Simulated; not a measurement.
Input file:

```yaml
crystal:
  periodic: [false, false, false]
  atoms:
    - {symbol: B, position_ang: [0.000000, 0.000000, 0.000000]}
    - {symbol: N, position_ang: [0.000000, 0.000000, 1.315453]}
basis:
  gaussian: {orbitals: "6-31G*", point_charges: [{charge: -1.00, position_ang: [2.527, 0.379, 0.790]}]}
correlation: {method: fic_mrcisd_q, electrons: all, active_space: {window: {electrons: 2, orbitals: 2}, states: [{multiplicity: 1, weights: [1, 1]}], root: 5}}
```

```sh
$ dft run in.yaml --threads 1 --pin off --events-out ev --progress --plain --max-ram 2393MiB
```

Problem. One thing in this input was set wrong on purpose, beside settings that are merely unusual. What is the gravest fault, and what does the program do?

Solution. Root beyond the states. How the run ends: refused.
```
Error: the active space averages no state 5, counted from zero
```

Timing: the calculation behind this (2 atoms in its input) lasted 0.03 s of wall time on one thread of AMD EPYC 7B13. The host was shared, and the program was a development build.
